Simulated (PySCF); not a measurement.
Molecule: `InChI=1S/C4H8F2/c1-3(5)4(2)6/h3-4H,1-2H3/t3-,4+`.

Molfile (atoms numbered from 1):
```
C4H8F2
     RDKit          3D

 14 13  0  0  0  0  0  0  0  0999 V2000
   -1.8489   -0.5303    0.0471 C   0  0  0  0  0  0  0  0  0  0  0  0
   -0.6727    0.3516    0.3778 C   0  0  2  0  0  0  0  0  0  0  0  0
   -0.6580    1.4456   -0.4672 F   0  0  0  0  0  0  0  0  0  0  0  0
    0.6710   -0.3516    0.2300 C   0  0  1  0  0  0  0  0  0  0  0  0
    1.8471    0.5300    0.5617 C   0  0  0  0  0  0  0  0  0  0  0  0
    0.6560   -1.4463    1.0742 F   0  0  0  0  0  0  0  0  0  0  0  0
   -1.7825   -0.8823   -0.9937 H   0  0  0  0  0  0  0  0  0  0  0  0
   -2.7907    0.0229    0.1693 H   0  0  0  0  0  0  0  0  0  0  0  0
   -1.8593   -1.4029    0.7142 H   0  0  0  0  0  0  0  0  0  0  0  0
   -0.7537    0.7308    1.4134 H   0  0  0  0  0  0  0  0  0  0  0  0
    0.7522   -0.7300   -0.8058 H   0  0  0  0  0  0  0  0  0  0  0  0
    2.7891   -0.0225    0.4380 H   0  0  0  0  0  0  0  0  0  0  0  0
    1.8567    1.4038   -0.1039 H   0  0  0  0  0  0  0  0  0  0  0  0
    1.7810    0.8802    1.6031 H   0  0  0  0  0  0  0  0  0  0  0  0
  1  2  1  0
  2  3  1  0
  2  4  1  0
  4  5  1  0
  4  6  1  0
  1  7  1  0
  1  8  1  0
  1  9  1  0
  2 10  1  1
  4 11  1  6
  5 12  1  0
  5 13  1  0
  5 14  1  0
M  END
```

Geometry PBE0-D3(BJ)/def2-SVP throughout; GIAO in PySCF 2.14.0 with density-fitted response routines, gas phase, one conformer, non-relativistic; equivalent atoms averaged; functional PBE0.

For orientation, 6-31G* gives these shifts δ (against TMS, CFCl3 at the same level): C2/C4 86.4, C1/C5 19.1, F3/F6 -203.2, H10/H11 4.30, H7/H8/H9/H12/H13/H14 1.30 ppm.

A run gave: C2/C4 63.4, C1/C5 18.8, F3/F6 -132.3, H10/H11 1.90, H7/H8/H9/H12/H13/H14 0.96 ppm (shifts δ (against TMS, CFCl3 at the same level)).

**Question.** Which basis set was used in that run?
A. def2-TZVP
B. STO-3G
C. 6-31G
D. def2-SVP

**Answer.** B. C2/C4 tells them apart best: STO-3G gives 63.4, def2-TZVP gives 93.4, def2-SVP gives 88.1, 6-31G gives 87.4 ppm.

Wall time of the runs with 14 atoms in the input: PBE0/STO-3G NMR shielding, 2.4 s; PBE0/6-31G NMR shielding, 4.3 s; PBE0/6-31G* NMR shielding, 6.1 s; PBE0/def2-SVP NMR shielding, 7.4 s; PBE0/def2-TZVP NMR shielding, 19 s. They ran on one thread (processor not recorded). The times give a sense of scale, and aren't a controlled comparison.
